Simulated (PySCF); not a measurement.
PySCF input:

```python
from pyscf import gto, scf, dft

mol = gto.M(
    atom='''
    N    -0.00000000   -0.00000000   -0.56338698
    O     0.00000000    0.00000000    0.49296360
    ''',
    basis='def2-tzvpd',
    charge=1,
    spin=0,
    verbose=4,
)

mf = scf.RHF(mol).density_fit(auxbasis='def2-universal-jkfit')
mf.conv_tol = 1e-9
mf.max_cycle = 100
mf.max_memory = 1500
mf.kernel()
if not mf.converged:
    mf = mf.newton()
    mf.kernel(mf.make_rdm1())
mf.analyze()
```

### Question
Which total energy does the run end on?

### Answer
-128.97309 Eh (HF/def2-TZVPD).
